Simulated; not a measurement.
Breaking the C1–H2 bond in CH (multiplicity 2 held). Energies count from the point at 1.124 Å.


```csv
level,energy at R = 4.494 Å (kcal/mol),minus FCI/cc-pVTZ,cost
RO-PBE/cc-pVTZ,124.61,43.00,-
U-PBE/cc-pVTZ,84.37,2.77,×1
RO-r2SCAN/cc-pVTZ,133.88,52.27,-
U-r2SCAN/cc-pVTZ,82.69,1.08,×2
U-wB97X-V/cc-pVTZ,83.44,1.83,×2
RO-MP2/cc-pVTZ,113.22,31.62,-
U-MP2/cc-pVTZ,74.88,-6.73,-
U-SCS-MP2/cc-pVTZ,77.01,-4.60,-
U-CCSD/cc-pVTZ,80.34,-1.26,-
U-CCSD(T)/cc-pVTZ,81.21,-0.39,×0.6
"CASSCF(5,5)/cc-pVTZ",71.60,-10.00,-
"SC-NEVPT2 on CASSCF(5,5)/cc-pVTZ",78.23,-3.37,-
"FIC-MRCISD on CASSCF(5,5)/cc-pVTZ",80.61,-1.00,-
FCI/cc-pVTZ,81.61,0.00,×20
```

 Full CI is exact for the correlated electrons in its own basis alone.

The rows run from 71.60 (CASSCF(5,5)/cc-pVTZ) to 133.88 kcal/mol (RO-r2SCAN/cc-pVTZ). In cc-pVTZ the value moves U-MP2 74.88, U-CCSD 80.34, U-CCSD(T) 81.21, a shift of 6.34 from U-MP2 to U-CCSD(T). The 3 U-functionals in cc-pVTZ without D3 or D4 span 1.68, from U-r2SCAN to U-PBE.

R- and RO- levels are restricted; in cc, def2 and unpolarised 6-31G sets they are followed outwards from rest. Unrestricted levels (U-) break spin symmetry where that is lower. Active spaces are followed from rest. Full CI gives the lowest state of the spin. Levels need not reach the same state.

Correlated levels freeze the cores.

Doubts at one or more of the structures used: a restricted determinant that unrestricted orbitals would lower (RO-PBE/cc-pVTZ, RO-r2SCAN/cc-pVTZ, RO-MP2/cc-pVTZ); a spin-contaminated determinant (U-PBE/cc-pVTZ, U-r2SCAN/cc-pVTZ, U-wB97X-V/cc-pVTZ, U-MP2/cc-pVTZ, U-SCS-MP2/cc-pVTZ, U-CCSD/cc-pVTZ, U-CCSD(T)/cc-pVTZ); T1 above 0.05 (U-CCSD/cc-pVTZ, U-CCSD(T)/cc-pVTZ).

Codes used: the program with Gaussian orbitals. Values without a source in brackets are computed.

Costs are rough ratios of core time to U-PBE/cc-pVTZ (about 4 s over the structures, on one shared machine); a dash marks a level with no comparable run of its own.
